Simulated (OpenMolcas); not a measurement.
# A workflow on quartet MgH

Aim: a single-point energy (UHF/pcseg-0), then the energy (CASSCF(3,3)/pcseg-0), then a single-point energy (CASPT2(3,3)/pcseg-0), then a single-point energy (SC-NEVPT2(3,3)/pcseg-0), then a single-point energy (MRCI(3,3)/pcseg-0) of quartet MgH. 

Program for the calculation: OpenMolcas 26.06.

**1. The structure to begin with**

MgH: 2 atoms, total charge 0, spin state quartet. SMILES of the parent species: `[MgH]`. Geometry: a GFN2-xTB relaxation, a rough one for these elements and not checked as a minimum. That shape belongs to the parent species and isn't relaxed for this state.

Bond lengths: Mg1–H2 1.845 Å.

**2. A single-point energy at UHF/pcseg-0 (run 1)**

step1.inp

```
&GATEWAY
BasLib=$CurrDir
Coord
2
angstrom
Mg      -0.786090       0.258090      -0.408270
H        0.786090      -0.258090       0.408270
Basis=pcseg-0
Group=NoSym
&SEWARD
&SCF
UHF
Spin=4
Scramble=0.25
PrOrbitals=1 1
```

The basis set pcseg-0 is read from a file made from the Basis Set Exchange's data (not shown).

Launch:

```
$ export MOLCAS_MEM=1860
$ pymolcas step1.inp > step1.log
```

Log:

```text
--- Start Module: gateway ---
[...]
--- Stop Module: gateway /rc=_RC_ALL_IS_WELL_ ---
--- Start Module: seward ---
[...]
      Basis functions           12
--- Stop Module: seward /rc=_RC_ALL_IS_WELL_ ---
--- Start Module: scf ---
[...]
       Convergence after  15 Iterations
[...]
::    Total SCF energy                               -199.6612154451
[...]
      Total spin, S                                     1.5000094529
[...]
      Total electronic charge=   13.000000
      Total            charge=   -0.000000
[...]
      Dipole Moment (debye):
      Origin of the operator (angstrom)=   -0.7227    0.2373   -0.3753
                   X=  1.5926E+00               Y= -5.2289E-01               Z=  8.2714E-01           Total=  1.8692E+00
      Quadrupole Moment (debye*angstrom):
[...]
--- Stop Module: scf /rc=_RC_ALL_IS_WELL_ ---
[...]
```

Run time: 1.7 s. Hardware: 1 thread of Arm Neoverse V1, shared host; peak memory 0.37 GiB.

**3. The energy at CASSCF(3,3)/pcseg-0 (run 2)**

step2.inp

```
&gateway
baslib = $CurrDir
coord
2
angstrom
Mg      -0.786090       0.258090      -0.408270
H        0.786090      -0.258090       0.408270
basis = pcseg-0
group = NoSym
&seward
&rasscf
fileorb = $CurrDir/step1.UnaOrb
spin = 4
nactel = 3 0 0
inactive = 5
ras2 = 3
orblisting = Nothing
orbappear = Compact
```

The basis set pcseg-0 is read from a file made from the Basis Set Exchange's data (not shown).

Launch:

```
$ export MOLCAS_MEM=1860
$ pymolcas step2.inp > step2.log
```

Log:

```text
--- Start Module: gateway ---
[...]
--- Stop Module: gateway /rc=_RC_ALL_IS_WELL_ ---
--- Start Module: seward ---
[...]
      Basis functions           12
--- Stop Module: seward /rc=_RC_ALL_IS_WELL_ ---
--- Start Module: rasscf ---
[...]
      Number of active orbitals                  3
[...]
      Spin quantum number                      1.5
[...]
      Active orbitals                            3
[...]
      Number of CSFs                             1
[...]
      Number of root(s) required                 1
[...]
      Convergence after  8 iterations
[...]
      printout of CI-coefficients larger than  0.05 for root  1
      energy=    -199.661176
      conf/sym  111     Coeff  Weight
             1  uuu   1.00000 1.00000
      Natural orbitals and occupation numbers for root  1
      sym 1:   1.000000   1.000000   1.000000
      ************************************************************************************************************************
      *                                                    Final results                                                     *
[...]
::    RASSCF root number  1 Total energy:   -199.66117645
[...]
      Total electronic charge=   13.000000
      Total            charge=   -0.000000
[...]
      Dipole Moment (debye):
      Origin of the operator (angstrom)=   -0.7227    0.2373   -0.3753
                   X=  1.5934E+00               Y= -5.2315E-01               Z=  8.2734E-01           Total=  1.8700E+00
      Quadrupole Moment (debye*angstrom):
[...]
--- Stop Module: rasscf /rc=_RC_ALL_IS_WELL_ ---
[...]
```

It took 1.6 s on 1 thread of Arm Neoverse V1, shared host; peak memory 0.37 GiB.

**4. A single-point energy at CASPT2(3,3)/pcseg-0 (run 3)**

step3.input

```
>>> EXPORT MOLCAS_PRINT=2
&GATEWAY
BasLib
$CurrDir
Coord
2
angstrom
Mg      -0.786090       0.258090      -0.408270
H        0.786090      -0.258090       0.408270
Basis
pcseg-0
Group
NoSym
&SEWARD
&RASSCF
FileOrb
$CurrDir/step2.RasOrb
Spin
4
Nactel
3 0 0
Inactive
5
Ras2
3
OrbListing
Nothing
OrbAppear
Compact
&CASPT2
Imaginary
0.1
Frozen
1
```

The basis set pcseg-0 is read from a file made from the Basis Set Exchange's data (not shown).

Launch:

```
$ export MOLCAS_MEM=1860
$ pymolcas step3.input > step3.log
```

Log:

```text
--- Start Module: gateway ---
[...]
--- Stop Module: gateway /rc=_RC_ALL_IS_WELL_ ---
[...]
      Basis functions           12
[...]
--- Start Module: rasscf ---
[...]
      Number of active orbitals                  3
[...]
      Spin quantum number                      1.5
[...]
      Active orbitals                            3
[...]
      Number of CSFs                             1
[...]
      Number of root(s) required                 1
[...]
      Convergence after  4 iterations
[...]
      printout of CI-coefficients larger than  0.05 for root  1
      energy=    -199.661176
      conf/sym  111     Coeff  Weight
             1  uuu   1.00000 1.00000
      Natural orbitals and occupation numbers for root  1
      sym 1:   1.000000   1.000000   1.000000
      ************************************************************************************************************************
      *                                                    Final results                                                     *
[...]
::    RASSCF root number  1 Total energy:   -199.66117645
[...]
      Total electronic charge=   13.000000
      Total            charge=   -0.000000
[...]
      Dipole Moment (debye):
      Origin of the operator (angstrom)=   -0.7227    0.2373   -0.3753
                   X=  1.5932E+00               Y= -5.2310E-01               Z=  8.2742E-01           Total=  1.8699E+00
      Quadrupole Moment (debye*angstrom):
[...]
--- Stop Module: rasscf /rc=_RC_ALL_IS_WELL_ ---
--- Start Module: caspt2 ---
[...]
 ###    WARNING: User changed nr of frozen orbitals.                         ###
 ###############################################################################
[...]
      E2 (Variational):          -0.0027279513
      Total energy:            -199.6639043988
[...]
      Reference weight:           0.99938
[...]
::    CASPT2 Root  1     Total energy:   -199.66390440
[...]
--- Stop Module: caspt2 /rc=_RC_ALL_IS_WELL_ ---
[...]
```

It took 1.7 s on 1 thread of Arm Neoverse V1, shared host; peak memory 0.37 GiB.

**5. The energy at SC-NEVPT2(3,3)/pcseg-0 (run 4)**

step4.input

```
&GATEWAY
  BasLib
  $CurrDir
  Coord
  2
  angstrom
  Mg      -0.786090       0.258090      -0.408270
  H        0.786090      -0.258090       0.408270
  Basis
  pcseg-0
  Group
  NoSym

&SEWARD

&RASSCF
  FileOrb
  $CurrDir/step2.RasOrb
  Spin
  4
  Nactel
  3 0 0
  Inactive
  5
  Ras2
  3
  OrbListing
  Nothing
  OrbAppear
  Compact

&CASPT2
  SC-NEVPT2
  Frozen
  1
```

The basis set pcseg-0 is read from a file made from the Basis Set Exchange's data (not shown).

Launch:

```
$ export MOLCAS_MEM=1860
$ pymolcas step4.input > step4.log
```

Log:

```text
--- Start Module: gateway ---

                                              &GATEWAY

                       available to each process: 1.9 GB of memory, 1 thread

 Basis Set     1 Label: MG.PCSEG-0
 Basis set is read from library:.
 basistype.tbl is not found

 Basis Set     2 Label: H.PCSEG-0
 Basis set is read from library:.
 basistype.tbl is not found

++    Symmetry information:
      ---------------------

                    Character Table for C1

                             E
                    a        1  x, y, xy, Rz, z, xz, Ry, yz, Rx, I
--

++    Basis set information:
      ----------------------

      Basis set label: MG.PCSEG-0.........

[... 151 lines left out ...]
                                         RASSCF iterations: Energy and convergence statistics
[... 19 lines left out ...]
      printout of CI-coefficients larger than  0.05 for root  1
[... 4 lines left out ...]
      Natural orbitals and occupation numbers for root  1
[... 10 lines left out ...]
      RASSCF energy for state  1                   -199.66117645
[... 13 lines left out ...]
      Von Neumann Entropy (Root   1) =  1.50000
[... 57 lines left out ...]
      Spin density orbitals for root   1 are written to the SPDORB.1 file
[... 74 lines left out ...]
 Compute H0 matrices for state    1
[... 4 lines left out ...]
********************************************************************************
  NEVPT2 EQUATION SOLUTION
--------------------------------------------------------------------------------
 ###############################################################################
 ###    Location: AixRd                                                      ###
 ###    File: LUCIEX                                                         ###
 ###    Premature abort while reading buffer from disk                       ###
 ###    End of file reached                                                  ###
 ###############################################################################

--- Stop Module: caspt2 /rc=-6 ---

.########################.
.# Non-zero return code #.
.########################.

    Timing: Wall=1.46 User=1.12 System=0.33
```

It took 1.7 s on 1 thread of Arm Neoverse V1, shared host; peak memory 0.37 GiB.

The job broke off with an error.

**6. A single-point energy at MRCI(3,3)/pcseg-0 (run 5)**

step5.inp

```
>>> EXPORT MOLCAS_PRINT=2
&GATEWAY
BasLib = $CurrDir
Coord
2
angstrom
Mg      -0.786090       0.258090      -0.408270
H        0.786090      -0.258090       0.408270
Basis = pcseg-0
Group = NoSym
&SEWARD
&RASSCF
FileOrb = $CurrDir/step2.RasOrb
Spin = 4
Nactel = 3 0 0
Inactive = 5
Ras2 = 3
OrbListing = Nothing
OrbAppear = Compact
&MOTRA
LumOrb
Frozen = 1
&GUGA
Electrons = 11
Spin = 4
Inactive = 4
Active = 3
CIAll = 1
&MRCI
SDCI
```

The basis set pcseg-0 is read from a file made from the Basis Set Exchange's data (not shown).

Launch:

```
$ export MOLCAS_MEM=1860
$ pymolcas step5.inp > step5.log
```

Log:

```text
--- Start Module: gateway ---
[...]
--- Stop Module: gateway /rc=_RC_ALL_IS_WELL_ ---
[...]
      Basis functions           12
[...]
      Number of active orbitals                  3
[...]
      Spin quantum number                      1.5
[...]
      Active orbitals                            3
[...]
      Number of CSFs                             1
[...]
      Number of root(s) required                 1
[...]
      Convergence after  4 iterations
[...]
      printout of CI-coefficients larger than  0.05 for root  1
      energy=    -199.661176
      conf/sym  111     Coeff  Weight
             1  uuu   1.00000 1.00000
      Natural orbitals and occupation numbers for root  1
      sym 1:   1.000000   1.000000   1.000000
      ************************************************************************************************************************
      *                                                    Final results                                                     *
[...]
::    RASSCF root number  1 Total energy:   -199.66117645
[...]
      Dipole Moment (debye):
      Origin of the operator (angstrom)=   -0.7227    0.2373   -0.3753
                   X=  1.5932E+00               Y= -5.2310E-01               Z=  8.2742E-01           Total=  1.8699E+00
      Quadrupole Moment (debye*angstrom):
[...]
      *** WARNING: Default frozen orbitals is overwritten by user input.
      *** Default values:   2
[...]
--- Start Module: guga ---
[...]
--- Stop Module: guga /rc=_RC_ALL_IS_WELL_ ---
--- Start Module: mrci ---
[...]
       (But an ACPF correction will be computed)
       USE THE DEFAULT ACPF G-VALUE GFAC=  0.18181818181818182
[...]
                      CI ENERGY:  -199.66398349
[...]
                ACPF CORRECTION:    -0.00000175
[...]
      Total electronic charge=   13.000000
      Total            charge=   -0.000000
[...]
     ACPF CORRECTION:     -0.00000175
[...]
  CI State   1     Total energy:   -199.66398349     QDav:     -0.00000213     QACPF:     -0.00000175
[...]
--- Stop Module: mrci /rc=_RC_ALL_IS_WELL_ ---
[...]
```

It took 1.8 s on 1 thread of Arm Neoverse V1, shared host; peak memory 0.37 GiB.

**7. What came out**

```
                                                  quantity                value
                          run 1, UHF/pcseg-0: total energy        -199.66122 Eh
                         run 1, UHF/pcseg-0: dipole moment               1.87 D
    run 1, UHF/pcseg-0: HOMO energy (highest over α and β)             -3.02 eV
     run 1, UHF/pcseg-0: LUMO energy (lowest over α and β)             -0.73 eV
                                  run 1, UHF/pcseg-0: ⟨S²⟩                3.750
                  run 2, CASSCF(3,3)/pcseg-0: total energy        -199.66118 Eh
run 2, CASSCF(3,3)/pcseg-0: dipole moment (CASSCF density)               1.87 D
                  run 3, CASPT2(3,3)/pcseg-0: total energy        -199.66390 Eh
run 3, CASPT2(3,3)/pcseg-0: dipole moment (CASSCF density)               1.87 D
                    run 5, MRCI(3,3)/pcseg-0: total energy        -199.66398 Eh
  run 5, MRCI(3,3)/pcseg-0: dipole moment (CASSCF density)               1.87 D
                             run 4, SC-NEVPT2(3,3)/pcseg-0  no result (crashed)
```

**Reading.** 1 of the 5 runs did not end normally.
